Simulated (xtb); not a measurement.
xtb input (GFN1-xTB):

```bash
xtb mol.xyz --gfn 1 --sp --chrg -1 --uhf 0
```
mol.xyz:
```
5

C      0.01278651     0.10878287     0.77591448
C     -0.01004020     0.03731449    -0.57342092
H      0.02491044    -0.93690889     1.17613433
H     -0.02531590     0.94370798    -1.19774587
H     -0.01607244    -0.88338326    -1.19334978
```

End of the output:

```
         :::::::::::::::::::::::::::::::::::::::::::::::::::::
         ::                     SUMMARY                     ::
         :::::::::::::::::::::::::::::::::::::::::::::::::::::
         :: total energy              -5.912363946948 Eh    ::
         :: gradient norm              0.031940565954 Eh/a0 ::
         :: HOMO-LUMO gap              3.692675586280 eV    ::
         ::.................................................::
         :: SCC energy                -5.995279104670 Eh    ::
         :: -> electrostatic           0.154802595358 Eh    ::
         :: repulsion energy           0.083622102011 Eh    ::
         :: dispersion energy         -0.000706944289 Eh    ::
         :: halogen bond corr.         0.000000000000 Eh    ::
         :: add. restraining           0.000000000000 Eh    ::
         :: total charge              -1.000000000000 e     ::
         :::::::::::::::::::::::::::::::::::::::::::::::::::::

           -------------------------------------------------
          |                Property Printout                |
           -------------------------------------------------

    * Orbital Energies and Occupations

         #    Occupation            Energy/Eh            Energy/eV
      -------------------------------------------------------------
         1        2.0000           -0.3349802              -9.1153
         2        2.0000           -0.2794005              -7.6029
         3        2.0000           -0.2529111              -6.8821
         4        2.0000           -0.1886616              -5.1337
         5        2.0000           -0.1303235              -3.5463
         6        2.0000           -0.0698324              -1.9002 (HOMO)
         7                          0.0658709               1.7924 (LUMO)
         8                          0.1471994               4.0055
         9                          0.1845205               5.0211
        10                          0.2218099               6.0358
        11                          0.4801612              13.0659
        12                          0.5597270              15.2309
        13                          0.6592050              17.9379
        14                          0.8147897              22.1716
      -------------------------------------------------------------
                  HL-Gap            0.1357033 Eh            3.6927 eV
             Fermi-level           -0.0019808 Eh           -0.0539 eV

  Mulliken/CM5 charges         n(s)   n(p)   n(d)
     1C    -0.63612 -0.68706   1.356  3.281  0.000
     2C    -0.07878 -0.17577   1.007  3.072  0.000
     3H    -0.07010 -0.02072   1.070  0.000  0.000
Note: The following floating-point exceptions are signalling: IEEE_DENORMAL
normal termination of xtb
     4H    -0.10857 -0.05851   1.109  0.000  0.000
     5H    -0.10644 -0.05794   1.106  0.000  0.000

Wiberg/Mayer (AO) data.
largest (>0.10) Wiberg bond orders for each atom

 ---------------------------------------------------------------------------
     #   Z sym  total        # sym  WBO       # sym  WBO       # sym  WBO
 ---------------------------------------------------------------------------
     1   6 C    3.102 --     2 C    2.019     3 H    1.023
     2   6 C    3.953 --     1 C    2.019     4 H    0.975     5 H    0.957
     3   1 H    1.051 --     1 C    1.023
     4   1 H    1.043 --     2 C    0.975
     5   1 H    1.006 --     2 C    0.957
 ---------------------------------------------------------------------------

Topologies differ in total number of bonds
Writing topology from bond orders to xtbtopo.mol

 dipole moment from electron density (au)
     X       Y       Z
  -0.0152  -0.6151  -1.0641  total (Debye):    3.124

           -------------------------------------------------
          | TOTAL ENERGY               -5.912363946948 Eh   |
          | GRADIENT NORM               0.031940565954 Eh/α |
          | HOMO-LUMO GAP               3.692675586280 eV   |
           -------------------------------------------------

------------------------------------------------------------------------
------------------------------------------------------------------------
 total:
 SCF:
```
